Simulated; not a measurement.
## HO–N–Si⁺, doublet: the ladder up to UCCSDT(Q)

Geometry: that of the HO–N–Si, triplet, kept fixed.

```xyz
4

O     0.0000    0.3374    1.4692
N     0.0000   -0.5730    0.4857
Si    0.0000    0.0998   -1.1615
H     0.0000   -0.1738    2.2941
```

Basis cc-pVDZ. Correlated methods freeze the noble-gas cores, which leaves 15 electrons in 44 orbitals. R marks a restricted (for open shells ROHF) determinant, U an unrestricted one.

Full CI isn't at hand for all of this; UCCSDT(Q) serves as the reference, and is uncertain by about the last step of the cluster series. The frozen core follows each run's orbitals, which can shift R against U totals by a few meV.

For open shells CISD is restricted-active-space CI with the open shells as a complete middle space.

```
UHF ⟨S²⟩                          : 0.764
T1 diagnostic (RCCSD)             : 0.0437
largest doubles amplitude (RCCSD) : 0.066
T1 diagnostic (UCCSD)             : 0.0422
```

```json
{"level": "UHF", "E − E(RHF) (eV)": "-0.1320"}
{"level": "RMP2", "E − E(RHF) (eV)": "-10.7753"}
{"level": "UMP2", "E − E(RHF) (eV)": "-10.7352"}
{"level": "RCCSD", "E − E(RHF) (eV)": "-11.6174"}
{"level": "UCCSD", "E − E(RHF) (eV)": "-11.6202"}
{"level": "RCCSD(T)", "E − E(RHF) (eV)": "-12.0309"}
{"level": "UCCSD(T)", "E − E(RHF) (eV)": "-12.0284"}
```

Problem. Estimate how far UCCSDT(Q) in cc-pVDZ lies from RCCSD(T). The table doesn't fix it; the size of (T) and the diagnostics are the guide.

Solution. UCCSDT(Q) in cc-pVDZ lies 2.12 kcal/mol below RCCSD(T), which is 22 % of the (T) step (-9.54 kcal/mol). T1 is raised, but (T) still catches most of what CCSD lacks. The miss exceeds 1 kcal/mol.

The other levels:

```json
{"level": "CISD", "E − E(UCCSDT(Q)) (kcal/mol)": "42.39", "share of correlation (%)": "84.84", "wall time": "10 s"}
{"level": "BCCD(T)", "E − E(UCCSDT(Q)) (kcal/mol)": "2.18", "share of correlation (%)": "99.22", "wall time": "8 s"}
{"level": "RCCSDT", "E − E(UCCSDT(Q)) (kcal/mol)": "1.32", "share of correlation (%)": "99.53", "wall time": "–"}
{"level": "UCCSDT", "E − E(UCCSDT(Q)) (kcal/mol)": "1.32", "share of correlation (%)": "99.53", "wall time": "–"}
{"level": "RCCSDT(Q)", "E − E(UCCSDT(Q)) (kcal/mol)": "0.24", "share of correlation (%)": "99.92", "wall time": "44 s (H100)"}
```

The correlation energy at UCCSDT(Q), counted from RHF, is -12.123 eV. That run took 70 s on 2 threads of AMD EPYC 7R13 with a shared H100 80 GB, shared host.

Times hold each run's SCF and search for its determinant on a shared host, so for small cases they say little of a method's own cost; rows without a card ran on 1 thread of AMD EPYC 7R13.
